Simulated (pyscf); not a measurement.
Thermochemistry of product channels of H₃C–N(CH₃)–Sn(OH)(OH)–OH + H• on the doublet surface, in kJ/mol, from ωB97M-D3(BJ)/def2-TZVP energies (ideal gas, 1 atm, RRHO with modes under 100 cm⁻¹ raised to 100, one conformer, R ln 2 for chiral ones without a mode under 150 cm⁻¹). Optimised with ωB97X-D3(BJ)/def2-SVP in PySCF.

```tsv
products	ΔE	ΔH(298 K)	ΔG(900 K)	ΔG(1200 K)
H₃C–NH–CH₃ + HO–Sn•(OH)–OH	-165.0	-145.8	-196.8	-208.0
H₃C–N(CH₃)–Sn(O•)(OH)–OH + H₂	+68.7	+63.7	+46.9	+42.2
```

These are energies of the channels, which say nothing of barriers. H₃C–NH–CH₃ lies 32.8 kJ/mol over its isomer H₃C–CH₂–NH₂ (electronic energy, ωB97M-D3(BJ)/def2-TZVP). Elements past Kr carry the def2 core potentials, without spin-orbit coupling.
